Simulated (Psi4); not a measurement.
# MgHSCl (SMILES [SH][Mg][Cl]): TPSSh/cc-pVTZ (density fitting, sweep point 6)

Aim: energy and gradient of MgHSCl. Input form: a Python script.

The calculation is run with Psi4 1.11.

6 further runs of the same task are left out: 2 that didn't finish, 4 set aside as unsound or not needed.

## (1) The structure to begin with

The species is MgHSCl (4 atoms), meant as a singlet with charge 0. As SMILES, `[SH][Mg][Cl]`. The shape is that of a PBE0-D4/def2-TZVP optimisation.

Bond lengths: S1–Mg2 2.277 Å, Mg2–Cl3 2.177 Å, S1–H4 1.345 Å. Angles: S1–Mg2–Cl3 179.3°, Mg2–S1–H4 92.5°.

## (2) Energy and forces at TPSSh/cc-pVTZ (density fitting, sweep point 6)

run.py reads:

```python
import psi4

psi4.set_memory(1600000000)
psi4.set_num_threads(1)
psi4.set_output_file('run.log', False)

mol = psi4.geometry("""
S     -0.319800     1.572300    -0.514300
Mg    -0.241400    -0.656200    -0.055400
Cl    -0.189400    -2.791200     0.368500
H      0.806300     1.814800     0.180700
symmetry c1
""")

psi4.set_options({
    'basis': 'cc-pVTZ',
    'scf_type': 'df',
    'diis_max_vecs': 4,
})

energy_value = psi4.gradient("TPSSH")
print('gradient / Eh bohr^-1')
print(energy_value.np.round(6))
for k, v in sorted(psi4.core.scalar_variables().items()):
    print(f'{k:45s} {v:18.10f}')
```

Launch:

```console
$ python run.py
```

run.log:

```text
INFO     [psi4.driver.driver:647] Return gradient(): -1059.2852344150747
INFO     [psi4.driver.driver:648] [[ 0.00129239 -0.00229529  0.00126643]
 [ 0.00006024  0.00003537  0.00003677]
 [-0.00009426  0.00277415 -0.00057018]
 [-0.00123294 -0.00044311 -0.00072852]]

    h
    h
    h

    -----------------------------------------------------------------------

    Memory:     1.5 GiB
    Threads:    1
                ecpint, einsums, f̶o̶r̶t̶e̶, gauxc, gcp, g̶d̶m̶a̶, geometric, g̶p̶u̶_̶d̶f̶c̶c̶,
                i̶n̶t̶e̶g̶r̶a̶t̶o̶r̶x̶x̶, i̶p̶i̶, libefp, m̶d̶i̶, m̶p̶2̶d̶, m̶r̶c̶c̶, ooo,
                o̶p̶e̶n̶f̶e̶r̶m̶i̶o̶n̶p̶s̶i̶4̶, pcmsolver, p̶s̶i̶4̶f̶o̶c̶k̶c̶i̶, p̶s̶i̶x̶a̶s̶,
                p̶y̶e̶i̶n̶s̶u̶m̶s̶, r̶e̶s̶p̶, s̶i̶m̶i̶n̶t̶, s̶n̶s̶m̶p̶2̶,
                v̶2̶r̶d̶m̶_̶c̶a̶s̶s̶c̶f̶

gradient() will perform analytic gradient computation.

   => Loading Basis Set <=

    Name: CC-PVTZ
    Role: ORBITAL
    Keyword: BASIS

         ---------------------------------------------------------
                                   SCF
                              RKS Reference
                        1 Threads,   1525 MiB Core
         ---------------------------------------------------------

  ==> Geometry <==

    Molecular point group: c1
    Full point group: C1

    Geometry (in Angstrom), charge = 0, multiplicity = 1:

       Center              X                  Y                   Z               Mass
    ------------   -----------------  -----------------  -----------------  -----------------
         S           -0.082399272121     2.238489843815    -0.463134141523    31.972071174400
         MG          -0.003999272121     0.009989843815    -0.004234141523    23.985041697000
         CL           0.048000727879    -2.125010156185     0.419665858477    34.968852682000
         H            1.043700727879     2.480989843815     0.231865858477     1.007825032230

  Running in c1 symmetry.

  Rotational constants: A =      9.56293  B =      0.05002  C =      0.04976 [cm^-1]
  Rotational constants: A = 286689.52355  B =   1499.53154  C =   1491.72905 [MHz]
  Nuclear repulsion =  137.084831854786188

  Charge       = 0
  Multiplicity = 1
  Electrons    = 46
  Nalpha       = 23
  Nbeta        = 23

  ==> Algorithm <==

  SCF Algorithm Type is DF.
  DIIS enabled.
  MOM disabled.
  Fractional occupation disabled.
  Guess Type is SAD.
  Energy threshold   = 1.00e-08
  Density threshold  = 1.00e-08
  Integral threshold = 1.00e-12

  ==> Primary Basis <==

  Basis Set: CC-PVTZ
    Blend: CC-PVTZ
    Number of shells: 42
    Number of basis functions: 116
    Number of Cartesian functions: 132
    Spherical Harmonics?: true
    Max angular momentum: 3

  ==> DFT Potential <==

   => LibXC <=

    Version 7.1.2

   => Composite Functional: TPSSH <=

    TPSSh Hyb-GGA Exchange-Correlation Functional

    Deriv               =              1
    GGA                 =           TRUE
    Meta                =           TRUE

    Exchange Hybrid     =           TRUE
    MP2 Hybrid          =          FALSE

   => Exchange Functionals <=

    0.9000   Tao, Perdew, Staroverov & Scuseria

   => Exact (HF) Exchange <=

    0.1000               HF

   => Correlation Functionals <=

    1.0000   Tao, Perdew, Staroverov & Scuseria

   => LibXC Density Thresholds  <==

    XC_HYB_MGGA_XC_TPSSH:  1.00E-15

   => Molecular Quadrature <=

    Radial Scheme          =       TREUTLER
    Pruning Scheme         =           NONE
    Nuclear Scheme         =       TREUTLER

    Blocking Scheme        =         OCTREE
    BS radius alpha        =              1
    Pruning alpha          =              1
    Radial Points          =             75
    Spherical Points       =            302
    Total Points           =          87372
    Total Blocks           =            760
    Max Points             =            252
    Max Functions          =            116
    Weights Tolerance      =       1.00E-15

   => Loading Basis Set <=

    Name: (CC-PVTZ AUX)
    Role: JKFIT
    Keyword: DF_BASIS_SCF

  ==> Integral Setup <==

  DFHelper Memory: AOs need 0.041 GiB; user supplied 0.540 GiB.
  SCF_SUBTYPE=INCORE selected. In-core MEM_DF algorithm will be used.
  Using in-core AOs.

  ==> MemDFJK: Density-Fitted J/K Matrices <==

    J tasked:                   Yes
    K tasked:                   Yes
    wK tasked:                   No
    Memory [MiB]:               552
    Algorithm:                 Core
    Schwarz Cutoff:           1E-12
    Mask sparsity (%):       2.9429
    Fitting Condition:        1E-10

   => Auxiliary Basis Set <=

  Basis Set: (CC-PVTZ AUX)
    Blend: CC-PVTZ-JKFIT + DEF2-UNIVERSAL-JKFIT
    Number of shells: 118
    Number of basis functions: 384
    Number of Cartesian functions: 462
    Spherical Harmonics?: true
    Max angular momentum: 4

  Cached 100.0% of DFT collocation blocks in 0.578 [GiB].

  Minimum eigenvalue in the overlap matrix is 9.5307102248E-04.
  Reciprocal condition number of the overlap matrix is 1.7871650387E-04.
    Using symmetric orthogonalization.

  ==> Pre-Iterations <==

  SCF Guess: Superposition of Atomic Densities via on-the-fly atomic UHF (no occupation information).

   -------------------------
    Irrep   Nso     Nmo
   -------------------------
     A        116     116
   -------------------------
    Total     116     116
   -------------------------

  ==> Iterations <==

                           Total Energy        Delta E     RMS |[F,P]|

   @DF-RKS iter SAD: -1058.81903994076310   -1.05882e+03   0.00000e+00
   @DF-RKS iter   1: -1059.12488576915348   -3.05846e-01   4.86462e-03 DIIS/ADIIS
   @DF-RKS iter   2: -1059.07167577656628    5.32100e-02   5.32512e-03 DIIS/ADIIS
   @DF-RKS iter   3: -1059.28007160179823   -2.08396e-01   7.32899e-04 DIIS/ADIIS
   @DF-RKS iter   4: -1059.28497542832793   -4.90383e-03   1.77008e-04 DIIS/ADIIS
   @DF-RKS iter   5: -1059.28523158477924   -2.56156e-04   2.15820e-05 DIIS
   @DF-RKS iter   6: -1059.28523402311771   -2.43834e-06   6.74080e-06 DIIS
   @DF-RKS iter   7: -1059.28523430558334   -2.82466e-07   3.68856e-06 DIIS
   @DF-RKS iter   8: -1059.28523441384436   -1.08261e-07   3.89430e-07 DIIS
   @DF-RKS iter   9: -1059.28523441459856   -7.54198e-10   2.34733e-07 DIIS
   @DF-RKS iter  10: -1059.28523441503739   -4.38831e-10   6.48633e-08 DIIS
   @DF-RKS iter  11: -1059.28523441507309   -3.56977e-11   2.59458e-08 DIIS
   @DF-RKS iter  12: -1059.28523441507650   -3.41061e-12   1.01459e-08 DIIS
   @DF-RKS iter  13: -1059.28523441507468    1.81899e-12   2.59643e-09 DIIS
  Energy and wave function converged.

  ==> Post-Iterations <==

   Electrons on quadrature grid:
      Ntotal   =   46.0000106245 ; deviation = 1.062e-05

    Orbital Energies [Eh]
    ---------------------

    Doubly Occupied:

       1A   -101.367515     2A    -88.724154     3A    -46.768500
       4A     -9.348390     5A     -7.851328     6A     -7.092693
       7A     -7.090368     8A     -7.090308     9A     -5.802237
      10A     -5.797684    11A     -5.794970    12A     -3.114307
      13A     -1.853589    14A     -1.852743    15A     -1.846130
      16A     -0.758643    17A     -0.684482    18A     -0.386402
      19A     -0.340375    20A     -0.298163    21A     -0.297978
      22A     -0.286967    23A     -0.248918

    Virtual:

      24A     -0.064758    25A     -0.023601    26A     -0.011878
      27A      0.010687    28A      0.049008    29A      0.075822
      30A      0.079754    31A      0.085325    32A      0.172939
      33A      0.182118    34A      0.187819    35A      0.199648
      36A      0.204709    37A      0.235258    38A      0.256104
      39A      0.298959    40A      0.321229    41A      0.332341
      42A      0.377820    43A      0.386401    44A      0.389383
      45A      0.403022    46A      0.446821    47A      0.458414
      48A      0.466945    49A      0.471925    50A      0.476328
      51A      0.516250    52A      0.534601    53A      0.565808
      54A      0.632556    55A      0.681374    56A      0.688696
      57A      0.694388    58A      0.708564    59A      0.744738
      60A      0.752953    61A      0.769564    62A      0.781091
      63A      0.792994    64A      0.795787    65A      0.808965
      66A      0.820588    67A      0.871697    68A      0.985820
      69A      1.020694    70A      1.116386    71A      1.129961
      72A      1.133806    73A      1.231172    74A      1.278834
      75A      1.546380    76A      1.614237    77A      1.620064
      78A      1.639716    79A      1.690596    80A      1.712860
      81A      1.818042    82A      1.849414    83A      1.894972
      84A      1.909632    85A      1.950619    86A      1.953681
      87A      1.974054    88A      1.995360    89A      2.034322
      90A      2.040093    91A      2.041016    92A      2.067686
      93A      2.114012    94A      2.114038    95A      2.154933
      96A      2.167445    97A      2.168252    98A      2.287983
      99A      2.288609   100A      2.343319   101A      2.512298
     102A      2.554563   103A      2.573825   104A      2.626190
     105A      2.707383   106A      2.969966   107A      3.343821
     108A      3.363752   109A      3.736021   110A      3.842503
     111A      3.993151   112A      4.042462   113A      4.088410
     114A      4.382728   115A      5.189343   116A      5.562614

    Final Occupation by Irrep:
              A
    DOCC [    23 ]
    NA   [    23 ]
    NB   [    23 ]

  @DF-RKS Final Energy: -1059.28523441507468

   => Energetics <=

    Nuclear Repulsion Energy =            137.0848318547861879
    One-Electron Energy =               -1739.7643247531495945
    Two-Electron Energy =                 607.4139646019673364
    DFT Exchange-Correlation Energy =     -64.0197061186785845
    Empirical Dispersion Energy =           0.0000000000000000
    VV10 Nonlocal Energy =                  0.0000000000000000
    Total Energy =                      -1059.2852344150746831

Computation Completed

Properties will be evaluated at   0.000000,   0.000000,   0.000000 [a0]

Properties computed using the SCF density matrix

 Multipole Moments:

 ------------------------------------------------------------------------------------
     Multipole            Electronic (a.u.)      Nuclear  (a.u.)        Total (a.u.)
 ------------------------------------------------------------------------------------

 L = 1.  Multiply by 2.5417464519 to convert [e a0] to [Debye]
 Dipole X            :         -0.7279374            0.9322652            0.2043277
 Dipole Y            :         -4.0546468            4.3303694            0.2757226
 Dipole Z            :          0.2633633           -0.1790903            0.0842729
 Magnitude           :                                                    0.3533762

 ------------------------------------------------------------------------------------

	total time  =         19 seconds =       0.32 minutes

         ------------------------------------------------------------
                                   SCF GRAD
         ------------------------------------------------------------

  ==> Geometry <==

    Molecular point group: c1
    Full point group: C1

    Geometry (in Angstrom), charge = 0, multiplicity = 1:

       Center              X                  Y                   Z               Mass
    ------------   -----------------  -----------------  -----------------  -----------------
         S           -0.082399272121     2.238489843815    -0.463134141523    31.972071174400
         MG          -0.003999272121     0.009989843815    -0.004234141523    23.985041697000
         CL           0.048000727879    -2.125010156185     0.419665858477    34.968852682000
         H            1.043700727879     2.480989843815     0.231865858477     1.007825032230

  Nuclear repulsion =  137.084831854786188

  ==> Basis Set <==

  Basis Set: CC-PVTZ
    Blend: CC-PVTZ
    Number of shells: 42
    Number of basis functions: 116
    Number of Cartesian functions: 132
    Spherical Harmonics?: true
    Max angular momentum: 3

  ==> DFJKGrad: Density-Fitted SCF Gradients <==

    Gradient:                    1
    J tasked:                  Yes
    K tasked:                  Yes
    wK tasked:                  No
    Integrals threads:           1
    Memory [MiB]:             1144
    Schwarz Cutoff:          1E-12
    Fitting Condition:       1E-10

   => Auxiliary Basis Set <=

  Basis Set: (CC-PVTZ AUX)
    Blend: CC-PVTZ-JKFIT + DEF2-UNIVERSAL-JKFIT
    Number of shells: 118
    Number of basis functions: 384
    Number of Cartesian functions: 462
    Spherical Harmonics?: true
    Max angular momentum: 4

  ==> DFT Potential <==

   => LibXC <=

    Version 7.1.2

   => Composite Functional: TPSSH <=

    TPSSh Hyb-GGA Exchange-Correlation Functional

    Deriv               =              1
    GGA                 =           TRUE
    Meta                =           TRUE

    Exchange Hybrid     =           TRUE
    MP2 Hybrid          =          FALSE

   => Exchange Functionals <=

    0.9000   Tao, Perdew, Staroverov & Scuseria

   => Exact (HF) Exchange <=

    0.1000               HF

   => Correlation Functionals <=

    1.0000   Tao, Perdew, Staroverov & Scuseria

   => LibXC Density Thresholds  <==

    XC_HYB_MGGA_XC_TPSSH:  1.00E-15

   => Molecular Quadrature <=

    Radial Scheme          =       TREUTLER
    Pruning Scheme         =           NONE
    Nuclear Scheme         =       TREUTLER

    Blocking Scheme        =         OCTREE
    BS radius alpha        =              1
    Pruning alpha          =              1
    Radial Points          =             75
    Spherical Points       =            302
    Total Points           =          87372
    Total Blocks           =            760
    Max Points             =            252
    Max Functions          =            116
    Weights Tolerance      =       1.00E-15

  -Total Gradient:
     Atom            X                  Y                   Z
    ------   -----------------  -----------------  -----------------
       1        0.001292386055    -0.002295286818     0.001266427073
       2        0.000060243846     0.000035366306     0.000036771506
       3       -0.000094261650     0.002774150210    -0.000570182825
       4       -0.001232939751    -0.000443111214    -0.000728515928

	total time  =          5 seconds =       0.08 minutes
```

The script printed:

```text
gradient / Eh bohr^-1
[[ 1.292e-03 -2.295e-03  1.266e-03]
 [ 6.000e-05  3.500e-05  3.700e-05]
 [-9.400e-05  2.774e-03 -5.700e-04]
 [-1.233e-03 -4.430e-04 -7.290e-04]]
CURRENT ENERGY                                  -1059.2852344151
CURRENT REFERENCE ENERGY                        -1059.2852344151
DD SOLVATION ENERGY                                 0.0000000000
DFT FUNCTIONAL TOTAL ENERGY                     -1059.2852344151
DFT TOTAL ENERGY                                -1059.2852344151
DFT VV10 ENERGY                                     0.0000000000
DFT XC ENERGY                                     -64.0197061187
GRID ELECTRONS ALPHA                               23.0000053123
GRID ELECTRONS BETA                                23.0000053123
GRID ELECTRONS TOTAL                               46.0000106245
NUCLEAR REPULSION ENERGY                          137.0848318548
ONE-ELECTRON ENERGY                             -1739.7643247531
PCM POLARIZATION ENERGY                             0.0000000000
PE ENERGY                                           0.0000000000
SCF ITERATION ENERGY                            -1059.2852344151
SCF ITERATIONS                                     13.0000000000
SCF TOTAL ENERGY                                -1059.2852344151
TWO-ELECTRON ENERGY                               607.4139646020
XC GRID RADIAL POINTS                              75.0000000000
XC GRID SPHERICAL POINTS                          302.0000000000
XC GRID TOTAL POINTS                            87372.0000000000
```

Wall time 26 s (1 thread of AMD EPYC 7R43 (Zen 3), shared host); peak memory 1 GiB.

## (3) What came out

Level: TPSSh/cc-pVTZ (density fitting, sweep point 6).

| quantity | value |
| --- | --- |
| total energy | -1059.28523 Eh |
| dipole moment | 0.90 D |
| HOMO energy | -6.77 eV |
| LUMO energy | -1.76 eV |
| HOMO–LUMO gap | 5.01 eV |
| largest force on an atom | 0.150 eV/Å |
